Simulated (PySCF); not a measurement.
**Löwdin shares of the frontier orbitals**

Compound: C5H10O.
Structure used (PBE0-D3(BJ)/def2-SVP), in Å, numbered top down from 1:
```xyz
16
C5H10O angstrom
C      2.2373   -0.6765    0.4482
C      1.4527    0.1148    1.1901
O      0.2419    0.6154    0.9060
C     -0.3810    0.2853   -0.3303
C     -1.3930    1.3788   -0.6010
C     -1.0107   -1.0956   -0.2587
H      1.9617   -1.0538   -0.5376
H      3.2110   -0.9644    0.8454
H      1.7755    0.4581    2.1786
H      0.3891    0.3040   -1.1241
H     -2.1488    1.4045    0.1988
H     -0.8997    2.3605   -0.6396
H     -1.9042    1.2044   -1.5589
H     -1.4951   -1.3484   -1.2138
H     -0.2625   -1.8692   -0.0369
H     -1.7743   -1.1179    0.5338
```

Computed with PySCF 2.14.0, density-fitted response routines, TDDFT CAM-B3LYP/def2-SVPD, vertical, gas phase, core orbitals frozen in the response.

Frontier orbitals with the atoms that hold most of them (Löwdin shares over 4%, at most four atoms; ? is withheld):

| orbital | ε (eV) | atoms |
| --- | --- | --- |
| LUMO+2 | 2.03 | C1 20%, H8 13%, C5 13%, H13 10% |
| LUMO+1 | 1.87 | C2 30%, C1 24%, O3 11%, H7 7% |
| LUMO | 1.37 | ? |
| HOMO | -7.95 | C1 37%, O3 25%, C2 23% |
| HOMO-1 | -10.60 | ? |
| HOMO-2 | -10.97 | O3 21%, C6 18%, C4 17%, C2 11% |
| HOMO-3 | -11.48 | C6 18%, C5 11%, C4 10%, C2 10% |

**Question.** Give the leading atoms of the LUMO.

**Answer.** C6 (bonded to C and 3 H) 15%; C5 (bonded to C and 3 H) 14%; C1 (bonded to C and 2 H) 10%; H14 (bonded to C) 8%. By element: carbon 39% or more, hydrogen 8% or more.

**Question.** Give the leading atoms of the HOMO-1.

**Answer.** O3 (bonded to 2 C) 30%; C4 (bonded to 2 C, O and H) 20%; H10 (bonded to C) 13%; C5 (bonded to C and 3 H) 8%. By element: oxygen 30%, carbon 28% or more, hydrogen 13% or more.

**Question.** How does S1 compare with the orbital gap of 9.32 eV?

**Answer.** S1 is at 6.49 eV (f = 0.032), 2.83 eV below the gap, made of HOMO→LUMO (70%), HOMO→LUMO+2 (25%). 

Next come S2 at 6.82 eV (f 0.131), HOMO→LUMO+1 (72%), HOMO→LUMO+3 (15%); S3 at 7.00 eV (f 0.120), HOMO→LUMO+3 (75%), HOMO→LUMO+1 (19%); S4 at 7.43 eV (f 0.012), HOMO→LUMO+2 (61%), HOMO→LUMO (18%); S5 at 7.83 eV (f 0.033), HOMO→LUMO+4 (86%).

One conformer stands for the species.

Run time: the TDDFT CAM-B3LYP/def2-SVPD run behind this (16 atoms in its input) needed 46 s of wall time on one thread (processor not recorded).
